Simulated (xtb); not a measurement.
Species: spiropentane, C5H8, charge 0, multiplicity 1. SMILES: C1CC12CC2

Atoms: C1, C2, C3, C4, C5, H6, H7, H8, H9, H10, H11, H12, H13. Bonds: C1-C2, C1-C3, C1-C4, C1-C5, C2-C3, C2-H6, C2-H7, C3-H8, C3-H9, C4-C5, C4-H10, C4-H11, C5-H12, C5-H13.

Optimised bond lengths (Å) and angles (degrees) at several levels: GFN-FF with xtb; GFN1-xTB with xtb; GFN2-xTB with xtb.

| coordinate | GFN-FF | GFN1-xTB | GFN2-xTB |
|---|---|---|---|
| C1-C2 | 1.522 | 1.478 | 1.478 |
| C2-C3 | 1.560 | 1.513 | 1.514 |
| C2-H6 | 1.090 | 1.085 | 1.081 |
| C2-C1-C3 | 61.7 | 61.6 | 61.6 |
| C2-C1-C4 | 137.6 | 137.6 | 137.4 |
